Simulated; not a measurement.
Input:

Input:
```yaml
crystal:
  periodic: [false, false, false]
  atoms:
    - {symbol: O, position_ang: [0.18079969, 1.35809733, -0.27389077]}
    - {symbol: C, position_ang: [0.01481803, 0.05795521, 0.48622585]}
    - {symbol: H, position_ang: [0.27730306, 1.99334323, 0.43466644]}
    - {symbol: C, position_ang: [-1.30430824, -0.50114073, -0.00064997]}
    - {symbol: C, position_ang: [1.12259101, -0.83120874, -0.03526909]}
    - {symbol: H, position_ang: [-1.34571266, -0.63816707, -1.11781867]}
    - {symbol: H, position_ang: [1.09460006, -0.97005936, -1.15262913]}
    - {symbol: H, position_ang: [-2.14719011, 0.14726524, 0.26486815]}
    - {symbol: H, position_ang: [2.11509679, -0.43242283, 0.20406769]}
    - {symbol: H, position_ang: [-1.49493930, -1.48572808, 0.44625857]}
    - {symbol: H, position_ang: [1.05583988, -1.83264425, 0.40987234]}
basis:
  gaussian:
    orbitals: def2-TZVPD
hamiltonian:
  xc: {name: SVWN5}
total_charge: -1
output: {forces: true}
```

Problem. What final total energy does it print?

Solution. -192.11459 Eh (SVWN5/def2-TZVPD). The basis has 214 functions.
